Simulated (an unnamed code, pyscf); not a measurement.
`[CH]=[NH]` [doublet] → `[CH]#[N]` + `[H]` [doublet], a bond scission on the doublet surface: H–N broken, none formed. PySCF, gas phase, ωB97X-D3(BJ)/def2-SVP geometries. Wave-function energies: unnamed code, frozen core, RHF or UHF references. In kJ/mol, from the reactant's lowest minimum found.

```tsv
level	barrier	reaction energy
ωB97X-D3(BJ)/def2-TZVP	144.76	+105.45
r²SCAN/def2-TZVP	129.28	+121.71
CCSD(T)/cc-pV(D+d)Z	125.47	+76.45
CCSDT(Q)/cc-pV(D+d)Z	?	?
CCSD(T)/cc-pV(T+d)Z	132.98	+89.94
CCSD(T)/cc-pV(Q+d)Z	?	+93.30
```

Question: Some entries are withheld; supply them.

Answer: 
- CCSDT(Q)/cc-pV(D+d)Z, barrier: 124.66
- CCSDT(Q)/cc-pV(D+d)Z, reaction energy: +77.27
- CCSD(T)/cc-pV(Q+d)Z, barrier: 134.42

In cc-pV(D+d)Z, going from CCSD(T) to CCSDT(Q) shifts the barrier by -0.81 and the reaction energy by +0.82 kJ/mol. With HF in the quadruple-zeta basis and the correlation energy extrapolated as X⁻³ from X = 3, 4, CCSD(T) gives 134.55 and +94.59; adding the double-zeta shift gives ΔE‡ = 133.75 and ΔE = +95.41 kJ/mol, without core correlation, relativity or geometry relaxation at these levels. On the reactant side the descent ends in the cis conformer of HC=NH (both H on the same side of the C=N bond), 19.93 kJ/mol over the lowest minimum found, which is trans, and 124.83 kJ/mol under the saddle at ωB97X-D3(BJ)/def2-TZVP. This saddle turned up in a search for another step; its sides and bond changes are read from the two ends of the descent. •HC=NH lies 34.10 kJ/mol over its isomer H₂C=N• (electronic energy, ωB97M-D3(BJ)/def2-TZVP). This is the saddle that the search found; another between the same sides may lie lower. A UHF reference is spin-contaminated (<S²> up to 0.91).
